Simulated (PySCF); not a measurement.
# OH (SMILES [OH]): UHF/STO-3G

What is the vertical electron affinity of OH at UHF/STO-3G? 

The results are computed with PySCF 2.14.0.

2 further runs of the same task are left out: 2 set aside as unsound or not needed.

### Step 1. The structure to begin with

OH has 2 atoms, charge 0, and is taken as a doublet. SMILES: `[OH]`. Geometry: relaxed at PBE0-D4/def2-TZVP.

Bond lengths: O1–H2 0.973 Å.

### Step 2. The energy at UHF/STO-3G

File calc.py:

```python
from pyscf import gto

mol = gto.M(
    atom='''
O        0.415880      -0.133150       0.214550
H       -0.415880       0.133150      -0.214550
''',
    basis='sto-3g',
    charge=0,
    spin=1,
    max_memory=1860,
    verbose=3,
)

mf = mol.UHF()
mf.conv_tol = 1e-10
mf.kernel()
if not mf.converged:
    mf = mf.newton().run(mf.mo_coeff, mf.mo_occ)

e_final = mf.e_tot
print(f'total energy: {e_final:.8f} hartree')
```

Launch:

```
$ OMP_NUM_THREADS=1 python calc.py
```

The log of the run:

```text
converged SCF energy = -74.362979576311  <S^2> = 0.75332557  2S+1 = 2.0033228
total energy: -74.36297958 hartree
```

It took 0.67 s on 1 thread of Arm Neoverse V2, shared host; peak memory 0.12 GiB.

### Step 3. The singlet anion

File run.py:

```python
from pyscf import gto

mol = gto.Mole()
mol.atom = '''
O      0.415880    -0.133150     0.214550
H     -0.415880     0.133150    -0.214550
'''
mol.spin = 0
mol.basis = 'sto-3g'
mol.max_memory = 1860
mol.verbose = 4
mol.charge = -1
mol.build()

mf = mol.RHF()
mf.conv_tol = 1e-10
mf.kernel()
if not mf.converged:
    mf = mf.newton().run(mf.mo_coeff, mf.mo_occ)

e_final = mf.e_tot
print('E = %.10f Eh' % e_final)
```

Launch:

```
$ OMP_NUM_THREADS=1 python run.py
```

The log of the run:

```text
PySCF version 2.14.0

[INPUT] num. atoms = 2
[INPUT] num. electrons = 10
[INPUT] charge = -1
[INPUT] spin (= nelec alpha-beta = 2S) = 0
[INPUT] symmetry False subgroup None
[INPUT] Mole.unit = angstrom
[INPUT] Symbol           X                Y                Z      unit          X                Y                Z       unit  Magmom
[INPUT]  1 O      0.415880000000  -0.133150000000   0.214550000000 AA    0.785899300684  -0.251617033486   0.405440740025 Bohr   0.0
[INPUT]  2 H     -0.415880000000   0.133150000000  -0.214550000000 AA   -0.785899300684   0.251617033486  -0.405440740025 Bohr   0.0

nuclear repulsion = 4.35057424174363
number of shells = 4
number of NR pGTOs = 18
number of NR cGTOs = 6
basis = sto-3g
ecp = {}

******** <class 'pyscf.scf.hf.RHF'> ********
method = RHF
initial guess = minao
damping factor = 0
level_shift factor = 0
DIIS = <class 'pyscf.scf.diis.CDIIS'>
diis_start_cycle = 1
diis_space = 8
diis_damp = 0
SCF conv_tol = 1e-10
SCF conv_tol_grad = None
SCF max_cycles = 50
direct_scf = True
direct_scf_tol = 1e-13
Set gradient conv threshold to 1e-05
Initial guess from minao.
init E= -73.9732346068002
  HOMO = -0.335699070382614  LUMO = 0.484932818950828  gap/eV = 22.33053
cycle= 1 E= -73.9297070348493  delta_E= 0.0435  |g|= 0.53  |ddm|=  1.5
  HOMO = 0.415079840835262  LUMO = 1.24411786405904  gap/eV = 22.55927
cycle= 2 E= -74.0565796046698  delta_E= -0.127  |g|= 0.0532  |ddm|= 0.872
  HOMO = 0.251278153457312  LUMO = 1.24242234254533  gap/eV = 26.97041
cycle= 3 E= -74.057907075086  delta_E= -0.00133  |g|= 0.00454  |ddm|= 0.109
  HOMO = 0.25061830954415  LUMO = 1.23991007669225  gap/eV = 26.92000
cycle= 4 E= -74.0579153215839  delta_E= -8.25e-06  |g|= 0.000358  |ddm|= 0.00966
  HOMO = 0.250457937174831  LUMO = 1.24048545202774  gap/eV = 26.94002
cycle= 5 E= -74.0579153671513  delta_E= -4.56e-08  |g|= 3.42e-06  |ddm|= 0.000611
  HOMO = 0.250462058168103  LUMO = 1.24047124906208  gap/eV = 26.93952
cycle= 6 E= -74.0579153671569  delta_E= -5.68e-12  |g|= 3.76e-09  |ddm|= 8.35e-06
  HOMO = 0.250462057712501  LUMO = 1.24047122010887  gap/eV = 26.93952
Extra cycle  E= -74.057915367157  delta_E= -2.84e-14  |g|= 6.58e-10  |ddm|= 3.93e-09
converged SCF energy = -74.057915367157
E = -74.0579153672 Eh
```

Wall time 0.65 s (1 thread of Arm Neoverse V2, shared host); peak memory 0.12 GiB.

### Step 4. What came out

Level: UHF/STO-3G.

| quantity | value |
| --- | --- |
| doublet OH: total energy | -74.36298 Eh |
| doublet OH: dipole moment | 1.27 D |
| doublet OH: HOMO energy (highest over α and β) | -10.28 eV |
| doublet OH: LUMO energy (lowest over α and β) | 9.80 eV |
| doublet OH: ⟨S²⟩ | 0.753 |
| singlet anion: total energy | -74.05792 Eh |
| singlet anion: HOMO energy | 6.82 eV |
| singlet anion: LUMO energy | 33.75 eV |
| singlet anion: HOMO–LUMO gap (to an unbound level, set by the basis) | 26.94 eV |
| vertical electron affinity (to the singlet anion) | -8.301 eV |

**Reading.** The anion lies 8.30 eV (191 kcal/mol) above the neutral: the electron isn't bound at this level, and such a value depends on the basis. Without diffuse functions anions come out too high. Hartree–Fock misses the correlation that binds many anions. In a minimal basis such a difference can be off by several eV, whatever the method. The HOMO (singlet anion) lies at positive energy, 6.82 eV: the electron is unbound at this level or held by a compact basis; values depend on the basis.
